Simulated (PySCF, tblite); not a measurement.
# C3H2O: Lewis adducts

Wanted: Lewis adducts for C3H2O (`C#CC=O`).

Programs: tblite 0.8.0 and PySCF 2.14.0, with routines of our own; each step states its level. All values are computed. Atoms count from 0.

### 1 The starting structure

6 atoms, charge 0, multiplicity 1; geometry from: start built from the parent or by distance geometry.

### 2 Geometry optimisation with GFN2-xTB

The job: settings as JSON, then the geometry in Å.

```
{"job": {"kind": "relax", "xc": "GFN2-xTB", "basis": "xTB"}, "charge": 0, "multiplicity": 1}
C      1.232700     0.895600     0.443100
C      0.247500     0.188500     0.174600
C     -0.859600    -0.664100    -0.073400
O     -1.450900    -0.626800    -1.221300
H      2.052800     1.507400     0.673900
H     -1.216200    -1.296600     0.732900
```

The run is started by

```console
$ OMP_NUM_THREADS=1 python redox_run.py task.json out
```

This one command runs all jobs of the session in turn.

Log:

```text
step      E/eV     max force
  0    -309.73652    5.394
  1    -309.61835    9.968
  2    -310.01837    3.591
  3    -310.01302    2.984
  4    -310.09078    0.313
  5    -310.09452    0.242
  6    -310.09761    0.181
  7    -310.09827    0.092
  8    -310.09860    0.067
  9    -310.09881    0.051
 10    -310.09888    0.036
 11    -310.09893    0.030
 12    -310.09900    0.038
 13    -310.09908    0.046
 14    -310.09916    0.050
 15    -310.09926    0.040
 16    -310.09936    0.047
 17    -310.09945    0.051
 18    -310.09949    0.028
 19    -310.09951    0.013
 20    -310.09952    0.011
 21    -310.09952    0.016
 22    -310.09953    0.015
 23    -310.09954    0.007
```

Relaxation path: (the energy doesn't fall at every step)

| step | energy from step 0 (eV) | largest force (eV/Å) |
| --- | --- | --- |
| 0 | 0.0000 | 5.3938 |
| 1 | 0.1182 | 9.9682 |
| 2 | -0.2819 | 3.5907 |
| 3 | -0.2765 | 2.9840 |
| 4 | -0.3543 | 0.3131 |
| 5 | -0.3580 | 0.2415 |
| 6 | -0.3611 | 0.1813 |
| 7 | -0.3618 | 0.0917 |
| 8 | -0.3621 | 0.0671 |
| 9 | -0.3623 | 0.0512 |
| 10 | -0.3624 | 0.0358 |
| 11 | -0.3624 | 0.0298 |
| 12 | -0.3625 | 0.0382 |
| 13 | -0.3626 | 0.0458 |
| 14 | -0.3626 | 0.0501 |
| 15 | -0.3627 | 0.0399 |
| 16 | -0.3628 | 0.0474 |
| 17 | -0.3629 | 0.0512 |
| 18 | -0.3630 | 0.0276 |
| 19 | -0.3630 | 0.0127 |
| 20 | -0.3630 | 0.0107 |
| 21 | -0.3630 | 0.0163 |
| 22 | -0.3630 | 0.0147 |
| 23 | -0.3630 | 0.0075 |

Distances of close pairs at the start and the end, largest changes first:

| bond | before (Å) | after (Å) | change (Å) |
| --- | --- | --- | --- |
| C2–O3 | 1.292 | 1.200 | -0.091 |
| C0–C1 | 1.242 | 1.202 | -0.040 |
| C2–H5 | 1.085 | 1.109 | +0.024 |
| C1–C2 | 1.419 | 1.431 | +0.011 |
| C0–H4 | 1.049 | 1.051 | +0.002 |

The next job starts from the end point, and lists it.

### 3 Harmonic vibrations with GFN2-xTB

The job: settings as JSON, then the geometry in Å.

```
{"job": {"kind": "ir", "xc": "GFN2-xTB", "basis": "xTB"}, "charge": 0, "multiplicity": 1}
C      1.206443     0.882325     0.443772
C      0.256984     0.192589     0.184835
C     -0.871126    -0.630075    -0.127078
O     -1.448573    -0.654158    -1.179259
H      2.037067     1.481668     0.679624
H     -1.174549    -1.268368     0.727966
```

Log:

```text
mode    cm-1     km/mol
  1     186.0      3.22
  2     262.9      3.83
  3     571.0      6.85
  4     666.1     15.40
  5     695.2     30.24
  6     911.0      4.83
  7     960.3     44.35
  8    1353.9     23.22
  9    1754.2    276.03
 10    2232.6     62.93
 11    2747.0    105.05
 12    3372.9      5.74
ZPE 93.985  H(298)-E 108.037  G(298)-E 25.562 kJ/mol  S 276.62 J/(mol K)
```

Which atoms move in the most intense modes:

| cm⁻¹ | km/mol | atoms |
| --- | --- | --- |
| 571 | 6.8 | C1 31 %, H4 26 %, O3 19 %, C0 14 % |
| 666 | 15.4 | H4 78 %, C0 16 % |
| 695 | 30.2 | H4 58 %, O3 12 %, C1 12 %, C0 12 % |
| 960 | 44.4 | C2 52 %, C0 20 %, C1 12 % |
| 1354 | 23.2 | H5 85 % |
| 1754 | 276.0 | C2 59 %, O3 40 % |
| 2233 | 62.9 | C1 58 %, C0 32 % |
| 2747 | 105.0 | H5 94 % |

### 4 Relaxing the molecule at PBE0-D3(BJ)/ma-def2-SVP

The job, as its differences from that of step 3:

```diff
@@ -1,2 +1,2 @@
-{"job": {"kind": "ir", "xc": "GFN2-xTB", "basis": "xTB"}, "charge": 0, "multiplicity": 1}
+{"job": {"xc": "PBE0", "basis": "ma-def2-SVP", "d3": "d3bj", "grid": 1, "kind": "geom"}, "charge": 0, "multiplicity": 1}
 C      1.206443     0.882325     0.443772
```

Log:

```text
step   0  E = -190.29076006  max force = 0.016300
step   1  E = -190.29203335  max force = 0.003207
step   2  E = -190.29205899  max force = 0.000347
step   3  E = -190.29206139  max force = 0.000362
optimisation converged
```

Run time: 3.9 s. Hardware: 1 thread of Intel Xeon 6975P-C, shared host.

Step by step:

| step | energy from step 0 (eV) | largest force component (eV/Å) |
| --- | --- | --- |
| 0 | 0.0000 | 0.8382 |
| 1 | -0.0346 | 0.1649 |
| 2 | -0.0353 | 0.0178 |
| 3 | -0.0354 | 0.0186 |

Distances of close pairs at the start and the end, largest changes first:

```csv
bond,before (Å),after (Å),change (Å)
C0–H4,1.051,1.076,+0.025
C1–C2,1.431,1.448,+0.018
C0–C1,1.202,1.213,+0.012
C2–H5,1.109,1.116,+0.007
C2–O3,1.200,1.205,+0.005
```

The final coordinates are the input of the step that follows.

| at the end point | value |
| --- | --- |
| point group (found at 0.08 Å tolerance) | Cs |
| rotational constants (GHz, main isotopes) | 68.092, 4.809, 4.491 |
| dipole moment (D) | 3.09 |

### 5 Harmonic vibrations (C3H2O): PBE0-D3(BJ)/ma-def2-SVP

The job: settings as JSON, then the geometry in Å.

```
{"job": {"xc": "PBE0", "basis": "ma-def2-SVP", "d3": "d3bj", "grid": 2, "kind": "hessian"}, "charge": 0, "multiplicity": 1}
C      1.212846     0.897242     0.450195
C      0.258395     0.202616     0.169606
C     -0.877717    -0.646856    -0.121785
O     -1.425409    -0.698158    -1.194193
H      2.059106     1.518299     0.686337
H     -1.221341    -1.269171     0.738431
```

Log:

```text
coarse grid: 5584 points
cycle   1  E = -190.1456019487  dE =  5.823e-01  |g| = 7.168e-01  |ddm| = 3.777e+00
cycle   2  E = -189.7294497892  dE =  4.162e-01  |g| = 1.592e+00  |ddm| = 4.560e+00
cycle   3  E = -190.2531729804  dE = -5.237e-01  |g| = 1.114e-01  |ddm| = 3.748e+00
cycle   4  E = -190.2558745517  dE = -2.702e-03  |g| = 5.779e-02  |ddm| = 2.956e-01
cycle   5  E = -190.2566764102  dE = -8.019e-04  |g| = 2.035e-02  |ddm| = 1.123e-01
cycle   6  E = -190.2567688976  dE = -9.249e-05  |g| = 8.106e-03  |ddm| = 2.301e-02
cycle   7  E = -190.2567847273  dE = -1.583e-05  |g| = 1.541e-03  |ddm| = 9.964e-03
cycle   8  E = -190.2567852293  dE = -5.020e-07  |g| = 4.125e-04  |ddm| = 3.112e-03
final grid: 55576 points
cycle   9  E = -190.2920590481  dE =  1.656e-06  |g| = 9.494e-03  |ddm| = 3.987e-02
cycle  10  E = -190.2919950766  dE =  6.397e-05  |g| = 2.023e-02  |ddm| = 3.140e-02
cycle  11  E = -190.2920773040  dE = -8.223e-05  |g| = 7.046e-04  |ddm| = 2.273e-02
cycle  12  E = -190.2920774357  dE = -1.317e-07  |g| = 7.961e-05  |ddm| = 1.712e-03
cycle  13  E = -190.2920774366  dE = -8.467e-10  |g| = 5.418e-05  |ddm| = 1.453e-04
cycle  14  E = -190.2920774372  dE = -6.328e-10  |g| = 2.109e-05  |ddm| = 6.434e-05
cycle  15  E = -190.2920774373  dE = -1.165e-10  |g| = 5.041e-06  |ddm| = 2.879e-05
cycle  16  E = -190.2920774373  dE = -7.276e-12  |g| = 3.772e-07  |ddm| = 9.644e-06
converged SCF energy = -190.2920774373

mode    cm-1
  1     215.3
  2     292.5
  3     643.5
  4     700.2
  5     763.8
  6     972.8
  7    1009.6
  8    1402.9
  9    1822.5
 10    2220.4
 11    2980.9
 12    3471.0
ZPE 98.665  H(298)-E 112.234  G(298)-E 30.623 kJ/mol  S 273.73 J/(mol K)
```

Wall time 27 s (1 thread of Intel Xeon 6975P-C, shared host); peak memory 1.1 GiB.

Zero-point energy 98.67 kJ/mol (xTB gave 93.98).

### 6 Harmonic vibrations (CH₃−): PBE0-D3(BJ)/ma-def2-SVP

The job: settings as JSON, then the geometry in Å.

```
{"job": {"xc": "PBE0", "basis": "ma-def2-SVP", "d3": "d3bj", "grid": 2, "kind": "hessian"}, "charge": -1, "multiplicity": 1}
C      0.132473    -0.101303     0.226832
H      0.872309    -0.010293    -0.598983
H     -0.683927    -0.781647    -0.101811
H     -0.300412     0.903247     0.428426
```

Log:

```text
coarse grid: 2952 points
cycle   1  E = -39.6300159386  dE = -1.044e-01  |g| = 5.493e-01  |ddm| = 1.601e+00
cycle   2  E = -39.3359456765  dE =  2.941e-01  |g| = 1.016e+00  |ddm| = 2.922e+00
cycle   3  E = -39.7426731596  dE = -4.067e-01  |g| = 4.022e-02  |ddm| = 2.512e+00
cycle   4  E = -39.7435272893  dE = -8.541e-04  |g| = 8.000e-03  |ddm| = 1.727e-01
cycle   5  E = -39.7435428731  dE = -1.558e-05  |g| = 2.680e-03  |ddm| = 1.109e-02
cycle   6  E = -39.7435450008  dE = -2.128e-06  |g| = 7.346e-04  |ddm| = 3.839e-03
final grid: 27328 points
cycle   7  E = -39.7500081730  dE = -2.566e-06  |g| = 3.184e-03  |ddm| = 9.447e-03
cycle   8  E = -39.7500023860  dE =  5.787e-06  |g| = 5.374e-03  |ddm| = 8.905e-03
cycle   9  E = -39.7500113056  dE = -8.920e-06  |g| = 5.188e-05  |ddm| = 5.908e-03
cycle  10  E = -39.7500113081  dE = -2.477e-09  |g| = 1.952e-05  |ddm| = 2.224e-04
cycle  11  E = -39.7500113084  dE = -2.870e-10  |g| = 3.877e-06  |ddm| = 9.113e-05
cycle  12  E = -39.7500113084  dE = -1.456e-11  |g| = 8.003e-07  |ddm| = 1.861e-05
converged SCF energy = -39.7500113084

mode    cm-1
  1     792.4
  2    1402.7
  3    1403.3
  4    2930.6
  5    3040.5
  6    3042.0
ZPE 75.434  H(298)-E 85.600  G(298)-E 27.813 kJ/mol  S 193.82 J/(mol K)
```

Wall time 2.2 s (1 thread of Intel Xeon 6975P-C, shared host); peak memory 0.46 GiB.

Zero-point energy 75.43 kJ/mol (xTB gave 69.80).

### 7 Single point (C3H2O): wB97X-D3(BJ)/ma-def2-TZVP

Geometry: PBE0-D3(BJ)/ma-def2-SVP.

The job: settings as JSON, then the geometry in Å.

```
{"job": {"kind": "sp", "xc": "wB97X", "basis": "ma-def2-TZVP", "d3": "d3bj", "grid": 2}, "charge": 0, "multiplicity": 1}
C      1.212846     0.897242     0.450195
C      0.258395     0.202616     0.169606
C     -0.877717    -0.646856    -0.121785
O     -1.425409    -0.698158    -1.194193
H      2.059106     1.518299     0.686337
H     -1.221341    -1.269171     0.738431
```

Log:

```text
coarse grid: 5584 points
cycle   1  E = -190.6430631820  dE =  6.697e-01  |g| = 8.152e-01  |ddm| = 2.366e+00
cycle   2  E = -190.5165108044  dE =  1.266e-01  |g| = 1.236e+00  |ddm| = 1.946e+00
cycle   3  E = -190.7842806016  dE = -2.678e-01  |g| = 6.050e-02  |ddm| = 1.154e+00
cycle   4  E = -190.7851161004  dE = -8.355e-04  |g| = 3.820e-02  |ddm| = 1.250e-01
cycle   5  E = -190.7854500673  dE = -3.340e-04  |g| = 1.347e-02  |ddm| = 5.258e-02
cycle   6  E = -190.7854984419  dE = -4.837e-05  |g| = 5.601e-03  |ddm| = 2.167e-02
cycle   7  E = -190.7855112339  dE = -1.279e-05  |g| = 1.499e-03  |ddm| = 9.549e-03
cycle   8  E = -190.7855129137  dE = -1.680e-06  |g| = 3.699e-04  |ddm| = 5.812e-03
final grid: 55576 points
cycle   9  E = -190.7802069117  dE = -1.936e-05  |g| = 4.452e-03  |ddm| = 1.079e-01
cycle  10  E = -190.7802043908  dE =  2.521e-06  |g| = 5.918e-03  |ddm| = 8.269e-03
cycle  11  E = -190.7802101345  dE = -5.744e-06  |g| = 2.431e-04  |ddm| = 3.816e-03
cycle  12  E = -190.7802101444  dE = -9.968e-09  |g| = 1.846e-04  |ddm| = 3.884e-04
cycle  13  E = -190.7802101529  dE = -8.442e-09  |g| = 3.450e-05  |ddm| = 1.774e-04
converged SCF energy = -190.7802101529
```

It took 3.4 s on 1 thread of Intel Xeon 6975P-C, shared host; peak memory 0.57 GiB.

The fields below are evaluated on a grid from the run's orbitals.

Frontier orbitals at wB97X/ma-def2-TZVP, with the share of their density that lies nearest to each atom:

```csv
orbital,energy (eV),lies on
HOMO,-10.86,O3 73 %; H5 13 %; C1 8 %
LUMO,-0.07,C2 29 %; O3 25 %; C0 20 %
```

ELF in a plane through or near 6 of the atoms.

Ten even steps from '0' (0.00) to '9' (1.00):
```
0000000000000000000000000000
0000000000000000000000000000
0000000000000000000000000000
0000000000000000123100000000
0000000000000000588620000000
0000000012343001899981000000
0000000124565101999991000000
0000146666787422999960000000
0000699986787576689410000000
0000899992283278525100000000
0000899992173378216654200000
0000799985686476577887410000
0000157766787531586698410000
0000001224665100798886200000
0000000012443001788874100000
0000000000010000566531000000
0000000000000000343210000000
0000000000000000000000000000
0000000000000000000000000000
0000000000000000000000000000
```
The map spans 10.4 Å across and 7.3 Å up, centred on the molecule. Atoms in the plane (x, y in Å): C0 (-1.5, 0.0), C1 (-0.3, 0.0), C2 (1.1, 0.0), O3 (1.8, -1.0), H4 (-2.6, 0.0), H5 (1.6, 1.0).

On the surface of density 0.002 e/bohr³ the electrostatic potential runs from -1.44 V near O3 to 2.16 V near H4.

### 8 Relaxing the molecule with GFN2-xTB

This step treats C₃H₃O−, `C#CC[O-]`.

The job: settings as JSON, then the geometry in Å.

```
{"job": {"kind": "relax", "xc": "GFN2-xTB", "basis": "xTB"}, "charge": -1, "multiplicity": 1}
C      1.229100     0.891100     0.444900
C      0.247700     0.211300     0.146600
C     -0.860300    -0.654500    -0.118600
O     -1.427900    -0.683500    -1.214800
H      2.055900     1.514500     0.697700
H     -1.232300    -1.270900     0.729700
H     -1.583300     0.178400     0.080800
```

Log:

```text
step      E/eV     max force
  0    -326.45220   10.766
  1    -327.66602    4.535
  2    -327.91167    7.413
  3    -328.54818    2.620
  4    -328.83087    2.112
  5    -328.87061    0.686
  6    -328.90113    0.642
  7    -328.91227    0.565
  8    -328.91698    0.256
  9    -328.92053    0.317
 10    -328.92649    0.542
 11    -328.93586    0.615
 12    -328.94624    0.328
 13    -328.95326    0.440
 14    -328.96082    0.630
 15    -328.97103    0.507
 16    -328.97687    0.311
 17    -328.97943    0.139
 18    -328.98057    0.071
 19    -328.98110    0.094
 20    -328.98146    0.072
 21    -328.98177    0.044
 22    -328.98197    0.062
 23    -328.98219    0.102
 24    -328.98253    0.135
 25    -328.98294    0.116
 26    -328.98324    0.055
 27    -328.98342    0.047
 28    -328.98360    0.091
 29    -328.98383    0.130
 30    -328.98407    0.121
 31    -328.98423    0.069
 32    -328.98431    0.031
 33    -328.98437    0.037
 34    -328.98445    0.051
 35    -328.98451    0.038
 36    -328.98453    0.014
 37    -328.98453    0.004
```

Relaxation path: (not every step is listed)

```
step  energy from step 0 (eV)  largest force (eV/Å)
   0                   0.0000               10.7658
   1                  -1.2138                4.5349
   2                  -1.4595                7.4130
   3                  -2.0960                2.6196
   4                  -2.3787                2.1116
   5                  -2.4184                0.6860
   6                  -2.4489                0.6424
   7                  -2.4601                0.5646
   8                  -2.4648                0.2556
  10                  -2.4743                0.5418
  12                  -2.4940                0.3280
  14                  -2.5086                0.6300
  16                  -2.5247                0.3114
  18                  -2.5284                0.0711
  20                  -2.5293                0.0723
  22                  -2.5298                0.0620
  24                  -2.5303                0.1352
  26                  -2.5310                0.0546
  28                  -2.5314                0.0911
  30                  -2.5319                0.1209
  32                  -2.5321                0.0313
  33                  -2.5322                0.0372
  34                  -2.5322                0.0509
  35                  -2.5323                0.0384
  36                  -2.5323                0.0139
  37                  -2.5323                0.0036
```

Distances of close pairs at the start and the end, largest changes first:

```
 bond  before (Å)  after (Å)  change (Å)
C2–O3       1.235      1.302      +0.068
C1–C2       1.431      1.496      +0.065
C2–H5       1.113      1.158      +0.045
C2–H6       1.121      1.158      +0.037
C0–C1       1.231      1.202      -0.029
C0–H4       1.066      1.056      -0.010
```

The final coordinates are the input of the step that follows.

### 9 Harmonic vibrations with GFN2-xTB

The job: settings as JSON, then the geometry in Å.

```
{"job": {"kind": "ir", "xc": "GFN2-xTB", "basis": "xTB"}, "charge": -1, "multiplicity": 1}
C      1.238377     0.866237     0.419785
C      0.190280     0.290136     0.299483
C     -1.049111    -0.452442    -0.088786
O     -1.102952    -0.799162    -1.343007
H      2.154461     1.374492     0.548593
H     -1.093764    -1.330665     0.664309
H     -1.908480     0.237726     0.265883
```

Log:

```text
mode    cm-1     km/mol
  1     155.0     16.80
  2     224.2      0.31
  3     485.4     14.24
  4     571.4     12.19
  5     623.1      9.95
  6     825.5     22.91
  7     975.9     38.84
  8    1182.8    457.76
  9    1249.6      0.78
 10    1343.4    123.04
 11    1461.2    100.15
 12    2026.1    654.28
 13    2204.5     79.72
 14    2256.1    537.43
 15    3277.9     68.74
ZPE 112.821  H(298)-E 127.665  G(298)-E 42.857 kJ/mol  S 284.45 J/(mol K)
```

The strongest bands and the atoms that carry them (share of the mass-weighted mode):

```csv
cm⁻¹,km/mol,atoms
976,38.8,"C2 37 %, H5 24 %, H6 24 %"
1183,457.8,"C2 56 %, O3 44 %"
1343,123.0,"H5 42 %, H6 42 %, C2 13 %"
1461,100.2,"H6 47 %, H5 47 %"
2026,654.3,"H6 47 %, H5 47 %"
2204,79.7,"C1 44 %, C0 29 %"
2256,537.4,"H5 39 %, H6 39 %, C1 12 %"
3278,68.7,"H4 86 %, C0 13 %"
```

(Continued in part 2 of 3.)
